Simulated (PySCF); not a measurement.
Identify the compound

An unknown has the formula C6H5NO2. Its calculated NMR data are:

$^{1}$H NMR (400 MHz, computed): δ 8.16 (m, 2H), 7.41 (m, 1H), 7.31 (m, 2H).

$^{13}$C{$^{1}$H} NMR (computed): δ 141.0 (C), 127.3 (CH), 122.4 (CH, 2C), 117.7 (CH, 2C).

PySCF 2.14 calculation with shieldings: GIAO KT3/pcSseg-1, J: B3LYP/pcJ-1 (without the spin–dipole term) and PBE0-D3(BJ)/def2-SVP geometry; averaged over atoms made equivalent by symmetry, fast rotation or ring inversion, no solvent model, single conformer, no relativistic terms.

Shifts are taken against calculated references (same method and geometry level): TMS for $^{1}$H (σ = 31.32 ppm), $^{13}$C (σ = 182.31 ppm).

Q: Propose a structure and justify it.

A: 
The formula gives 5 degrees of unsaturation (1 ring in the answer). 4 carbon signals for 6 carbons: some carbons are equivalent by symmetry or fast rotation. Carbon types of the structure: 1 × C, 5 × CH, which accounts for all hydrogens. δC 141.0: aromatic carbon bearing nitrogen; σ withdrawal by the attached heteroatom moves it downfield of the ring CH carbons. δC 127.3, 122.4, 117.7: aromatic CH. δH 8.16, 7.41, 7.31: hydrogen on an aromatic CH; the ring current deshields protons in the ring plane.

These data were computed for `O=[N+]([O-])C1=CC=CC=C1`.

The shifts were computed for this structure.

Splittings below 1 Hz are ignored in the labels, and close J values are merged. Couplings among chemically equivalent protons are left out too, so labels in AA′BB′ or AA′XX′ sets are apparent multiplicities. Unscaled 3J(H,H) at this level run about 10 % above measured values. Shifts are as computed, not scaled to solution data. Of 1211 compounds with measured shifts, 218 miss one by over three times the rms of a fit or turn the order of signals round; such compounds aren't used in these exercises.

Wall time of the runs with 14 atoms in the input: KT3/pcSseg-1 NMR shielding, 33 s; B3LYP/pcJ-1 indirect spin-spin coupling, 42 s. They ran on one thread of Arm Neoverse V1. This isn't a like-for-like benchmark. The hosts were shared with other jobs, which can slow a run.
